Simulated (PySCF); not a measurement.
Atom-mapped SMILES (the numbers label the heavy atoms): `[CH3:1][CH2:2][N:3]=[C:4]=[O:5]`; H(Xn) means a hydrogen on atom n.

Geometry: PBE0-D3(BJ)/def2-SVP; GIAO absolute shieldings from PySCF 2.14.0 with density-fitted response routines, gas phase, non-relativistic, averaged over equivalent atoms.

At PBE0/pcSseg-0 (55 basis functions, 3.3 s wall time on 1 thread of an Arm Neoverse V1, shared host):
```json
{"atoms": "C4", "σ (ppm)": "66.8"}
{"atoms": "C2", "σ (ppm)": "155.6"}
{"atoms": "C1", "σ (ppm)": "172.7"}
{"atoms": "N3", "σ (ppm)": "221.3"}
{"atoms": "O5", "σ (ppm)": "190.6"}
{"atoms": "H(C2)", "σ (ppm)": "29.56"}
{"atoms": "H(C1)", "σ (ppm)": "31.44"}
```

Task: Predict the values at PBE0/IGLO-III on the same geometry.

Result: 
```tsv
atoms	σ at PBE0/IGLO-III	change
C4	59.3	-7.5
C2	144.4	-11.2
C1	164.0	-8.7
N3	216.6	-4.7
O5	200.3	+9.7
H(C2)	28.14	-1.42
H(C1)	30.08	-1.36
```

The largest change is at C2 (sp3 CH2 bonded to N). Cost: 225 basis functions, 16 s wall time on 1 thread of an Arm Neoverse V1, shared host. The order of the carbon signals is the same at both levels.
